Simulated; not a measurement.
Input (CCSD(T)/aug-cc-pVDZ):

Input:
```yaml
crystal:
  periodic: [false, false, false]
  atoms:
    - {symbol: C, position_ang: [-0.01016492, -0.27994848, 1.26025238]}
    - {symbol: N, position_ang: [0.02752705, 0.54107075, 0.00175175]}
    - {symbol: C, position_ang: [-0.01788448, -0.27138968, -1.26203737]}
    - {symbol: H, position_ang: [0.84891463, -0.94534137, 1.26048731]}
    - {symbol: H, position_ang: [0.02659022, 0.38821117, 2.11682979]}
    - {symbol: H, position_ang: [-0.93230591, -0.85474018, 1.26624623]}
    - {symbol: H, position_ang: [0.87379519, 1.11491211, 0.00110891]}
    - {symbol: H, position_ang: [0.84116373, -0.93674781, -1.27204628]}
    - {symbol: H, position_ang: [0.01364080, 0.40256842, -2.11426959]}
    - {symbol: H, position_ang: [-0.94005682, -0.84614662, -1.26628736]}
    - {symbol: H, position_ang: [-0.75613474, 1.19781794, 0.00637869]}
basis:
  gaussian:
    orbitals: aug-cc-pVDZ
total_charge: 1
magnetization: {spin_polarized: false}
correlation: {method: ccsd_t, electrons: outside_noble_gas}
output: {forces: true}
```

End of the output:

```
perturbative correction -0.40625057 eV, -0.0149294332 hartree
the calculation of the forces begins
Total energy: -3678.31455854 eV, -135.1755667752 hartree
Atom 0 at    -0.010165    -0.279948     1.260252 Å, force     0.002701     0.061060    -0.125145 eV/Å
Atom 1 at     0.027527     0.541071     0.001752 Å, force    -0.001246    -0.024501    -0.000079 eV/Å
Atom 2 at    -0.017884    -0.271390    -1.262037 Å, force     0.003468     0.060209     0.125538 eV/Å
Atom 3 at     0.848915    -0.945341     1.260487 Å, force     0.393285    -0.286194    -0.026225 eV/Å
Atom 4 at     0.026590     0.388211     2.116830 Å, force     0.016737     0.306169     0.359823 eV/Å
Atom 5 at    -0.932306    -0.854740     1.266246 Å, force    -0.420455    -0.244803    -0.023595 eV/Å
Atom 6 at     0.873795     1.114912     0.001109 Å, force     0.226331     0.164331    -0.000135 eV/Å
Atom 7 at     0.841164    -0.936748    -1.272046 Å, force     0.393432    -0.286357     0.021875 eV/Å
Atom 8 at     0.013641     0.402568    -2.114270 Å, force     0.014540     0.308604    -0.357832 eV/Å
Atom 9 at    -0.940057    -0.846147    -1.266287 Å, force    -0.420308    -0.244967     0.024506 eV/Å
Atom 10 at    -0.756135     1.197818     0.006379 Å, force    -0.208485     0.186448     0.001271 eV/Å
Dipole moment:     0.015655     0.307715     0.000996 e Å
```
